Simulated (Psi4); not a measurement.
# CCSD(T)/def2-TZVP run of CH2N2 (methanediimine)

Aim: the energy change on altering one bond length of CH2N2 (methanediimine) at CCSD(T)/def2-TZVP, from 2 runs. 

The calculation is run with Psi4 1.11.

1 further run of the same task is left out (set aside as unsound or not needed).

## Step 1: The structure to begin with

CH2N2: 5 atoms, total charge 0, spin state singlet. As SMILES, `N=C=N`. The shape is that of a PBE0-D4/def2-TZVP optimisation.

Bond lengths: N1–C2 1.217 Å, C2–N3 1.217 Å, N1–H4 1.010 Å, N3–H5 1.010 Å. Angles: N1–C2–N3 171.2°, C2–N1–H4 119.5°, C2–N3–H5 119.5°.

## Step 2: The energy at CCSD(T)/def2-TZVP

The input, input.in:

```
memory 2200 mb

molecule mol {
  0 1
  N     -2.31115395    -0.37246502    -0.06612152
  C     -0.01528788    -0.26384356    -0.14297668
  N      2.26260688    -0.46464586    -0.38733716
  H     -3.34092240     1.17644900    -0.49537281
  H      3.40477625    -0.07547566     1.09180817
  units au
  symmetry c1
}

set basis def2-TZVP
set puream true
set e_convergence 1e-09
set d_convergence 1e-08
set scf_type pk
set num_frozen_docc 3

result, w = energy('ccsd(t)', return_wfn=True)
print_variables()
```

Run with:

```
psi4 -i input.in -o input.out -n 1
```

input.out:

```text
[...]
  Running in c1 symmetry.
[...]
  Nuclear repulsion =   60.379960346699470
[...]
  Multiplicity = 1
[...]
  Nalpha       = 11
  Nbeta        = 11
[...]
    Number of basis functions: 105
[...]
   @RHF iter   1:  -147.86714377427364   -7.39359e-01   4.46314e-03 DIIS/ADIIS
[...]
   @RHF iter  12:  -147.96208658549932   -1.00044e-11   8.11890e-09 DIIS
[...]
    Orbital Energies [Eh]
    ---------------------
    Doubly Occupied:
       1A    -15.576669     2A    -15.576628     3A    -11.362867
       4A     -1.289501     5A     -1.204886     6A     -0.799805
       7A     -0.741582     8A     -0.587590     9A     -0.579363
      10A     -0.427037    11A     -0.425865
[...]
  @RHF Final Energy:  -147.96208658549932
   => Energetics <=
    Nuclear Repulsion Energy =             60.3799603466994697
    One-Electron Energy =                -319.5405116369047391
    Two-Electron Energy =                 111.1984647047059553
    Total Energy =                       -147.9620865854993212
[...]
 Multipole Moments:
 ------------------------------------------------------------------------------------
     Multipole            Electronic (a.u.)      Nuclear  (a.u.)        Total (a.u.)
 ------------------------------------------------------------------------------------
 L = 1.  Multiply by 2.5417464519 to convert [e a0] to [Debye]
 Dipole X            :         -0.0051726            0.0505563            0.0453837
 Dipole Y            :         -0.0877161            0.8717852            0.7840690
 Dipole Z            :         -0.0476006            0.4722775            0.4246769
 Magnitude           :                                                    0.8928462
[...]
      * MP2 total energy                      = -148.506873455672206
[...]
      * CCSD total energy                     = -148.513082209611781
[...]
      * CCSD(T) total energy                  = -148.540923359660695
[...]
```

It took 50 s on 1 thread of AMD EPYC 7R43 (Zen 3), shared host; peak memory 1.4 GiB.

## Step 3: The distorted shape

The input, calc.dat:

```
memory 2.2 GB

molecule {
  0 1
  N     -0.787089    -0.852786     0.146720
  C      0.427831    -0.795306     0.106050
  N      1.633241    -0.901566    -0.023260
  H     -1.767940     0.622550    -0.262140
  H      2.237651    -0.695626     0.759470
  symmetry c1
  no_reorient
  no_com
}

set {
  basis def2-TZVP
  puream true
  e_convergence 1e-09
  d_convergence 1e-08
  scf_type pk
  num_frozen_docc 3
}

E, wfn = energy("ccsd(t)", return_wfn=True)
print_variables()
```

Run with:

```
psi4 calc.dat calc.out -n 1
```

calc.out:

```text
[...]
  Running in c1 symmetry.
[...]
  Nuclear repulsion =   58.078420079110721
[...]
  Multiplicity = 1
[...]
  Nalpha       = 11
  Nbeta        = 11
[...]
    Number of basis functions: 105
[...]
   @RHF iter   1:  -147.63734580571008   -8.54936e-01   4.87039e-03 ADIIS/DIIS
[...]
   @RHF iter  14:  -147.80012568583845   -4.77485e-11   9.18630e-09 DIIS
[...]
    Orbital Energies [Eh]
    ---------------------
    Doubly Occupied:
       1A    -15.615493     2A    -15.588448     3A    -11.352392
       4A     -1.283431     5A     -1.185225     6A     -0.779872
       7A     -0.612522     8A     -0.582643     9A     -0.566270
      10A     -0.426383    11A     -0.386770
[...]
  @RHF Final Energy:  -147.80012568583845
   => Energetics <=
    Nuclear Repulsion Energy =             58.0784200791107210
    One-Electron Energy =                -314.9981956768481268
    Two-Electron Energy =                 109.1196499118989323
    Total Energy =                       -147.8001256858384522
[...]
 Multipole Moments:
 ------------------------------------------------------------------------------------
     Multipole            Electronic (a.u.)      Nuclear  (a.u.)        Total (a.u.)
 ------------------------------------------------------------------------------------
 L = 1.  Multiply by 2.5417464519 to convert [e a0] to [Debye]
 Dipole X            :        -16.8293707           16.9314944            0.1021237
 Dipole Y            :         33.2254913          -32.3622704            0.8632209
 Dipole Z            :         -3.3785485            3.7753893            0.3968408
 Magnitude           :                                                    0.9555429
[...]
      * MP2 total energy                      = -148.369229504252502
[...]
      * CCSD total energy                     = -148.379906345496181
[...]
      * CCSD(T) total energy                  = -148.415758349100059
[...]
```

It took 56 s on 1 thread of AMD EPYC 7R43 (Zen 3), shared host; peak memory 1.4 GiB.

## Step 4: Outcome

Level: CCSD(T)/def2-TZVP, 3 core orbitals frozen.

| quantity | value |
| --- | --- |
| first shape: total energy | -148.54092 Eh |
| first shape: HOMO energy (Hartree–Fock orbitals) | -11.59 eV |
| first shape: LUMO energy (Hartree–Fock orbitals) | 3.41 eV |
| first shape: HOMO–LUMO gap (Hartree–Fock orbitals) | 15.00 eV |
| first shape: correlation energy (3 core orbitals frozen) | -578.8 mEh |
| first shape: (T) correction | -27.84 mEh |
| first shape: T1 diagnostic | 0.017 |
| distorted shape: total energy | -148.41576 Eh |
| distorted shape: HOMO energy (Hartree–Fock orbitals) | -10.52 eV |
| distorted shape: LUMO energy (Hartree–Fock orbitals) | -0.61 eV |
| distorted shape: HOMO–LUMO gap (Hartree–Fock orbitals) | 9.92 eV |
| distorted shape: correlation energy (3 core orbitals frozen) | -615.6 mEh |
| distorted shape: (T) correction | -35.85 mEh |
| distorted shape: T1 diagnostic | 0.022 |
| energy change with the N1–H4 bond stretched from 1.010 to 1.818 Å | 3.406 eV |

One bond (distorted shape) is far stretched, which a spin-restricted single reference describes badly; perturbation theory on it can break down and give far too much correlation. With the N1–H4 bond stretched from 1.010 to 1.818 Å the energy rises by 3.41 eV (79 kcal/mol). The first shape isn't relaxed at this level, so the change isn't measured from a minimum. A restricted reference can't describe the breaking bond well at this length. The triples (first shape) make up 4.8 % of the correlation energy. The T1 diagnostic (distorted shape) of 0.022 is above the customary mark for such species, so a single reference may not serve. The triples (distorted shape) make up 5.8 % of the correlation energy.
